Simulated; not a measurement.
Redistribution: C2HF + C4H10S → C2H2S + C4H9F

Species: C2HF (fluoroacetylene) `C#CF`, singlet; C4H10S (1-butanethiol) `CCCCS`, singlet; C2H2S (ethynethiol) `C#CS`, singlet; C4H9F (1-fluorobutane) `CCCCF`, singlet. The partners trade F for SH; both sit on C, so the bond types are kept.

Shapes, held fixed at every level: PBE0-D4/def2-TZVP. Flexible molecules stand in one conformer, not always the lowest. Programs: an electronic-structure code. The zero-point and thermal change to 298 K, harmonic and unscaled (PBE0-D4/def2-TZVP), is -0.5 kJ/mol.

(1) Estimate ΔH(298 K) of this reaction.

Answers

(1) The highest level, CCSD(T)/CBS estimate, gives ΔH(298 K) = -69.5 kJ/mol; the levels span -76.2 to -61.5. The column of differences is taken from that level and isn't an error. No measured value is set beside it here. The CBS estimate extrapolates MP2 from def2-TZVPP and def2-QZVPP and adds CCSD(T) − MP2 in the triple-zeta set, cores frozen.

```csv
level,kind,ΔH(298 K) (kJ/mol),less CCSD(T)/CBS estimate
HF/def2-TZVPP,Hartree–Fock,-76.2,-6.7
SPW92/def2-TZVPP,LDA,-61.5,+8.0
r2SCAN-D4/def2-TZVPP,meta-GGA,-72.2,-2.7
r2SCAN0-D4/def2-TZVPP,global hybrid,-70.1,-0.6
MP2/def2-TZVPP,perturbation theory,-70.1,-0.6
CCSD(T)/def2-SVP,coupled cluster or CI,-62.4,+7.1
CCSD/def2-SVP,coupled cluster or CI,-63.3,+6.2
CCSD(T)/CBS estimate,coupled cluster or CI,-69.5,0.0
```

Run times: 24 of the runs behind this (inputs of 4 to 15 atoms) took 0.7 s to 18 min of wall time each (median 6.8 s), on 2 to 4 threads of AMD EPYC 7R13 or Arm Neoverse V1 (where recorded). Of these: r2SCAN0-D4/def2-TZVPP single point (4 runs), 2.4 to 7.5 s each; CCSD(T)/def2-TZVPP single point (4 runs), 9.1 s to 18 min each. This isn't a like-for-like benchmark. Some hosts were shared with other jobs. The program was a development build.
